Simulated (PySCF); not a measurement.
An unknown gives this computed stick spectrum. Method used: TDDFT wB97X-D/def2-SVPD, vertical, gas phase, core orbitals frozen in the response in PySCF. Geometries: GFN2-xTB, one conformer each.

```json
{"state": "S1", "E (eV)": "7.10", "λ (nm)": "174.5", "f": "0.159"}
{"state": "S2", "E (eV)": "7.27", "λ (nm)": "170.4", "f": "0.0014"}
{"state": "S3", "E (eV)": "7.68", "λ (nm)": "161.4", "f": "0.036"}
{"state": "S4", "E (eV)": "7.91", "λ (nm)": "156.8", "f": "0.024"}
{"state": "S5", "E (eV)": "8.50", "λ (nm)": "145.9", "f": "0.028"}
{"state": "S6", "E (eV)": "8.63", "λ (nm)": "143.7", "f": "0.031"}
{"state": "S7", "E (eV)": "8.64", "λ (nm)": "143.5", "f": "0.0035"}
{"state": "S8", "E (eV)": "9.37", "λ (nm)": "132.3", "f": "0.027"}
```

Triplets computed (Tamm–Dancoff): 4.47, 6.85, 7.42 eV.

Question: Which structure fits? All have the formula C4H5F.
A. `C=CC(=C)F`
B. `C#C[C@H](C)F`
C. `C=C1C[C@@H]1F`
D. `F[C@H]1C=CC1`

Answer: D. Its S1, at 7.10 eV, is the highest among the candidates; the nearest of the others has S1 at 6.35 eV. S1 is HOMO→LUMO (89%). Löwdin shares by element: HOMO carbon 83% (atoms not listed hold the other 17%); LUMO carbon 74% or more, hydrogen 7% or more (atoms not listed hold the other 19%). At the same level the other candidates give, for their lowest levels:
- `C=C1C[C@@H]1F`: 6.22 eV (f 0.001); 6.84 eV (f 0.058); 7.32 eV (f 0.381); 8.01 eV (f 0.052); 8.56 eV (f 0.018); T1 4.41 eV; HOMO -9.84, LUMO 1.27 eV
- `C#C[C@H](C)F`: 6.35 eV (f 0.000); 6.90 eV (f 0.002); 7.19 eV (f 0.000); 8.10 eV (f 0.070); 8.39 eV (f 0.079); T1 5.48 eV; HOMO -10.09, LUMO 2.04 eV
- `C=CC(=C)F`: 5.95 eV (f 0.670); 6.97 eV (f 0.000); 7.52 eV (f 0.027); 7.75 eV (f 0.003); 7.85 eV (f 0.066); T1 3.35 eV; HOMO -8.86, LUMO 0.63 eV

Cost: 4 timed runs behind this (TDDFT wB97X-D/def2-SVPD; inputs of 10 atoms) needed 10 to 26 s of wall time each, on one thread of Arm Neoverse N1 (where recorded). Some hosts were shared with other jobs.
